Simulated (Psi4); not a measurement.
**C2H4B− (SMILES [BH3-]C#C): HF/def2-TZVP (sweep point 3)**

What is the vertical electron affinity of C2H4B− at HF/def2-TZVP (sweep point 3)? 

The results are computed with Psi4 1.11.

### 1 The molecule

The species is C2H4B− (7 atoms), meant as a singlet with charge -1. As SMILES, `[BH3-]C#C`. Geometry: relaxed at GFN2-xTB.

Bond lengths: B1–C2 1.574 Å, C2–C3 1.205 Å, B1–H4 1.231 Å, B1–H5 1.231 Å, B1–H6 1.231 Å, C3–H7 1.061 Å. Angles: B1–C2–C3 179.6°, C2–B1–H4 109.5°, C2–B1–H5 109.5°, C2–B1–H6 109.4°, C2–C3–H7 179.9°, H4–B1–H5 109.4°, H4–B1–H6 109.5°, H5–B1–H6 109.5°.

### 2 A single-point energy at HF/def2-TZVP (sweep point 3)

Input file c2h4b.py:

```python
import psi4

psi4.set_memory(1600000000)
psi4.set_num_threads(1)
psi4.set_output_file('output.dat', False)

m = psi4.geometry("""
-1 1
B     -1.44108625     1.10872121    -0.47708026
C      0.83455975    -0.65416649     0.27453941
C      2.58346348    -1.99163905     0.85580027
H     -3.29415168    -0.19496304    -1.00522091
H     -0.84848703     2.39524676    -2.32169862
H     -1.95975937     2.50585243     1.30827629
H      4.12546110    -3.16905181     1.36538382
units bohr
symmetry c1
""")

psi4.set_options({
    'basis': 'def2-TZVP',
    'puream': True,
    'scf_type': 'pk',
})

e, wfn = psi4.energy('scf', return_wfn=True)
print('E =', round(e, 9))
```

Started as:

```bash
$ python c2h4b.py
```

output.dat:

```text
[...]
  Running in c1 symmetry.
[...]
  Nuclear repulsion =   51.234110011036833
[...]
  Multiplicity = 1
[...]
  Nalpha       = 11
  Nbeta        = 11
[...]
    Number of basis functions: 117
[...]
   @RHF iter   1:  -102.57892897059651   -1.08462e+00   3.96383e-03 DIIS/ADIIS
[...]
   @RHF iter   8:  -102.72614025088620   -2.16432e-08   2.42826e-07 DIIS
[...]
    Orbital Energies [Eh]
    ---------------------
    Doubly Occupied:
       1A    -11.018755     2A    -11.007557     3A     -7.320085
       4A     -0.814772     5A     -0.559926     6A     -0.491095
       7A     -0.295732     8A     -0.252639     9A     -0.252525
      10A     -0.167409    11A     -0.167400
[...]
  @RHF Final Energy:  -102.72614025088620
   => Energetics <=
    Nuclear Repulsion Energy =             51.2341100110368330
    One-Electron Energy =                -243.2246712086627838
    Two-Electron Energy =                  89.2644209467397332
    Total Energy =                       -102.7261402508862034
[...]
 Multipole Moments:
 ------------------------------------------------------------------------------------
     Multipole            Electronic (a.u.)      Nuclear  (a.u.)        Total (a.u.)
 ------------------------------------------------------------------------------------
 L = 1.  Multiply by 2.5417464519 to convert [e a0] to [Debye]
 Dipole X            :          2.4701027           -1.1312279            1.3388748
 Dipole Y            :         -1.9154899            0.8850202           -1.0304697
 Dipole Z            :          0.8159661           -0.3733886            0.4425774
 Magnitude           :                                                    1.7465189
[...]
```

The script printed:

```text
E = -102.726140251
```

Wall time 8.1 s (1 thread of AMD EPYC, shared host); peak memory 0.55 GiB.

### 3 Doublet [C2H4B]2− at the same level

Input file calc.py:

```python
import psi4

psi4.set_memory('1600 MB')
psi4.set_num_threads(1)
psi4.core.set_output_file('run.log', False)

molecule = psi4.geometry("""
-2 2
B     -1.44108625     1.10872121    -0.47708026
C      0.83455975    -0.65416649     0.27453941
C      2.58346348    -1.99163905     0.85580027
H     -3.29415168    -0.19496304    -1.00522091
H     -0.84848703     2.39524676    -2.32169862
H     -1.95975937     2.50585243     1.30827629
H      4.12546110    -3.16905181     1.36538382
units bohr
symmetry c1
""")

psi4.set_options({
    'basis': 'def2-TZVP',
    'reference': 'uhf',
    'puream': True,
    'scf_type': 'pk',
    'maxiter': 150,
})

result, w = psi4.energy("scf", return_wfn=True)
print('E =', round(result, 9))
for k, v in sorted(psi4.core.scalar_variables().items()):
    print(f'{k:45s} {v:18.10f}')
```

Started as:

```bash
$ python calc.py
```

run.log:

```text
[...]
  Running in c1 symmetry.
[...]
  Nuclear repulsion =   51.234110011036833
[...]
  Multiplicity = 2
[...]
  Nalpha       = 12
  Nbeta        = 11
[...]
    Number of basis functions: 117
[...]
   @UHF iter   1:  -102.04828751593028   -5.53982e-01   5.86144e-03 ADIIS/DIIS
[...]
   @UHF iter  17:  -102.44441124353978   -7.01993e-08   6.30972e-07 DIIS
[...]
   @S^2 Observed:                7.587031813E-01
[...]
    Orbital Energies [Eh]
    ---------------------
    Alpha Occupied:
       1A    -10.827432     2A    -10.818255     3A     -7.194190
       4A     -0.636177     5A     -0.397964     6A     -0.311860
       7A     -0.150535     8A     -0.115451     9A     -0.115362
      10A     -0.002034    11A     -0.002020    12A      0.262367
    Alpha Virtual:
      13A      0.412904    14A      0.430339    15A      0.457019
      16A      0.457142    17A      0.536659    18A      0.536797
      19A      0.603659    20A      0.626529    21A      0.626825
      22A      0.680938    23A      0.721616    24A      0.721705
      25A      0.780156    26A      0.801689    27A      0.855886
[...]
  @UHF Final Energy:  -102.44441124353978
   => Energetics <=
    Nuclear Repulsion Energy =             51.2341100110368330
    One-Electron Energy =                -246.5192039095229575
    Two-Electron Energy =                  92.8406826549463631
    Total Energy =                       -102.4444112435397756
  UHF NO Occupations:
  HONO-2 :   10  A 1.9981621
  HONO-1 :   11  A 1.9981237
[...]
 Multipole Moments:
 ------------------------------------------------------------------------------------
     Multipole            Electronic (a.u.)      Nuclear  (a.u.)        Total (a.u.)
 ------------------------------------------------------------------------------------
 L = 1.  Multiply by 2.5417464519 to convert [e a0] to [Debye]
 Dipole X            :         -1.5274179           -1.1312279           -2.6586458
 Dipole Y            :          1.1426722            0.8850202            2.0276924
 Dipole Z            :         -0.5034256           -0.3733886           -0.8768142
 Magnitude           :                                                    3.4566945
[...]
```

The script printed:

```text
E = -102.444411244
CURRENT ENERGY                                   -102.4444112435
CURRENT REFERENCE ENERGY                         -102.4444112435
DD SOLVATION ENERGY                                 0.0000000000
HF KINETIC ENERGY                                 103.0102149569
HF POTENTIAL ENERGY                              -205.4546262005
HF TOTAL ENERGY                                  -102.4444112435
HF VIRIAL RATIO                                     1.9945073048
NUCLEAR REPULSION ENERGY                           51.2341100110
ONE-ELECTRON ENERGY                              -246.5192039095
PCM POLARIZATION ENERGY                             0.0000000000
PE ENERGY                                           0.0000000000
SCF ITERATION ENERGY                             -102.4444112435
SCF ITERATIONS                                     17.0000000000
SCF TOTAL ENERGY                                 -102.4444112435
TWO-ELECTRON ENERGY                                92.8406826549
```

Wall time 10 s (1 thread of AMD EPYC, shared host); peak memory 0.55 GiB.

### 4 Results

At HF/def2-TZVP (sweep point 3):

| quantity | value |
| --- | --- |
| singlet C2H4B−: total energy | -102.72614 Eh |
| singlet C2H4B−: HOMO energy | -4.56 eV |
| singlet C2H4B−: LUMO energy | 8.08 eV |
| singlet C2H4B−: HOMO–LUMO gap (to an unbound level, set by the basis) | 12.64 eV |
| doublet [C2H4B]2−: total energy | -102.44441 Eh |
| doublet [C2H4B]2−: HOMO energy (highest over α and β) | 7.14 eV |
| doublet [C2H4B]2−: LUMO energy (lowest over α and β) | 11.24 eV |
| doublet [C2H4B]2−: ⟨S²⟩ | 0.759 |
| vertical electron affinity (to the doublet dianion) | -7.666 eV |

**Reading.** The dianion lies 7.67 eV (177 kcal/mol) above the anion: the electron isn't bound at this level, and such a value depends on the basis. Without diffuse functions anions come out too high. Hartree–Fock misses the correlation that binds many anions. The HOMO (doublet [C2H4B]2−) lies at positive energy, 7.14 eV: the electron is unbound at this level or held by a compact basis; values depend on the basis.
